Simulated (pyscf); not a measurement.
`[O]=[Ti]([F])[F]` + `[H][H]` → `[OH][TiH]([F])[F]`, gas phase, singlet surface. Single points on ωB97X-D3(BJ)/def2-SVP structures (PySCF, gas phase). ΔG in kcal/mol from ωB97M-D3(BJ)/def2-TZVP energies (ideal gas, 1 atm, RRHO with modes under 100 cm⁻¹ raised to 100, one conformer, R ln 2 for chiral ones without a mode under 150 cm⁻¹).

```json
[
 {"T (K)": "298", "ΔG": "-13.9"},
 {"T (K)": "600", "ΔG": "-6.0"},
 {"T (K)": "900", "ΔG": "?"},
 {"T (K)": "1200", "ΔG": "+9.2"}
]
```

Fit a line to the three values, predict ΔG at 900 K, and estimate where the reaction turns unfavourable at 1 atm of each gas.

Least squares gives ΔG = -21.5 + 25.6 × T/1000 K, so ΔS is about -107 J/(mol K) and ΔH about -21.5 kcal/mol over this range (ΔH at 298 K: -21.6). At 900 K the line gives +1.5; the computed value is +1.7. ΔG = 0 falls near 840 K; 1 kcal/mol in the energy moves that by 39 K. This is thermodynamics alone and says nothing of the barrier.
